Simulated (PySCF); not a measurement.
# UPBE/STO-3G run of AlO (oxoaluminum)

Aim: the vertical ionisation energy of AlO (oxoaluminum) at UPBE/STO-3G, from 2 runs. 

The calculation is run with PySCF 2.14.0.

33 further runs of the same task are left out: 8 that didn't finish, 25 set aside as unsound or not needed.

### Step 1. The system as given

The species is AlO (2 atoms), meant as a doublet with charge 0. As SMILES, `[O]=[Al]`. Geometry: a GFN2-xTB relaxation, a rough one for these elements and not checked as a minimum.

Bond lengths: O1–Al2 1.570 Å.

### Step 2. A single-point energy at UPBE/STO-3G

input.py reads:

```python
# oxoaluminum
from pyscf import gto, dft

mol = gto.Mole()
mol.atom = '''
O      0.000000     0.000000     0.000000
Al     0.000000     0.000000     2.966965
'''
mol.verbose = 3
mol.max_memory = 1860
mol.spin = 1
mol.basis = 'sto-3g'
mol.unit = 'bohr'
mol.build()

myscf = dft.UKS(mol)
myscf.xc = 'pbe'
myscf.conv_tol = 1e-10
myscf.grids.level = 5
myscf.kernel()
if not myscf.converged:
    myscf = myscf.newton().run(myscf.mo_coeff, myscf.mo_occ)

etot = myscf.e_tot
print('Final energy', etot)
```

Started as:

```
$ OMP_NUM_THREADS=1 python input.py
```

Standard output:

```text
converged SCF energy = -313.368840386675  <S^2> = 0.75244152  2S+1 = 2.00244
Final energy -313.36884038667495
```

Wall time 2.1 s (1 thread of Arm Neoverse V1, shared host); peak memory 0.17 GiB.

### Step 3. The singlet cation

calc.py reads:

```python
from pyscf import gto, dft

mol = gto.Mole()
mol.atom = '''
O      0.000000     0.000000     0.000000
Al     0.000000     0.000000     2.966965
'''
mol.spin = 0
mol.max_memory = 1860
mol.verbose = 3
mol.unit = 'bohr'
mol.basis = 'sto-3g'
mol.charge = 1
mol.build()

calc0 = dft.RKS(mol)
calc0.xc = 'pbe'
calc0.conv_tol = 1e-10
calc0.grids.level = 5
calc0.kernel()
if not calc0.converged:
    calc0 = calc0.newton().run(calc0.mo_coeff, calc0.mo_occ)

e_final = calc0.e_tot
print('Final energy', e_final)
```

Started as:

```
$ OMP_NUM_THREADS=1 python calc.py
```

Standard output:

```text
converged SCF energy = -313.141966345038
Final energy -313.14196634503776
```

Run time: 1.6 s. Hardware: 1 thread of Arm Neoverse V1, shared host; peak memory 0.16 GiB.

### Step 4. What came out

Level: UPBE/STO-3G.

```
                                          quantity          value
                         doublet AlO: total energy  -313.36884 Eh
                        doublet AlO: dipole moment         2.34 D
   doublet AlO: HOMO energy (highest over α and β)       -1.06 eV
    doublet AlO: LUMO energy (lowest over α and β)        0.39 eV
                                 doublet AlO: ⟨S²⟩          0.752
                      singlet cation: total energy  -313.14197 Eh
                       singlet cation: HOMO energy      -11.27 eV
                       singlet cation: LUMO energy      -10.96 eV
                     singlet cation: HOMO–LUMO gap        0.31 eV
vertical ionisation energy (to the singlet cation)       6.174 eV
```

In words: Removing an electron at fixed nuclei costs 6.17 eV (596 kJ/mol). Only the singlet of the ionised species was computed; a triplet could lie lower. In a minimal basis such a difference can be off by several eV, whatever the method.
